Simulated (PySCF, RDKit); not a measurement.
Isomers of C3H9N. Gas-phase values, no solvent. One relaxed conformer stands for each flexible species; it need not be the lowest. Strings in code marks are SMILES.

Quantity: electronic energy of isomers of C3H9N relative to `CC(C)N` (C–C–N–H torsion 62°), in kcal/mol. Force-field values (RDKit) are differences of steric energies, which aren't made for comparing isomers with other bonds.

Level 1: PBE-D3(BJ)/def2-TZVP // B3LYP-D3(BJ)/def2-TZVP (PySCF)
Level 2: M06-2X/6-31G* // B3LYP-D3(BJ)/def2-TZVP (PySCF)
Level 3: PBE/6-31G* // B3LYP-D3(BJ)/def2-TZVP (PySCF)
Level 4: MMFF94, relaxed from the DFT geometry (RDKit)

| species | level 1 | level 2 | level 3 | level 4 |
|---|---|---|---|---|
| `CN(C)C` | 12.8 | ___ | 8.17 | 13.0 |
| `CCCN` (C–C–C–N torsion -63°, C–C–N–H torsion 62°) | ___ | 2.47 | 1.94 | 0.32 |
| `CCNC` (C–C–N–C torsion 64°) | 8.86 | ___ | 6.14 | 3.79 |

**Question.** Some entries are withheld; supply them.

**Answer.** 
- `CN(C)C`, level 2: 8.23
- `CCCN` (C–C–C–N torsion -63°, C–C–N–H torsion 62°), level 1: 2.28
- `CCNC` (C–C–N–C torsion 64°), level 2: 6.69
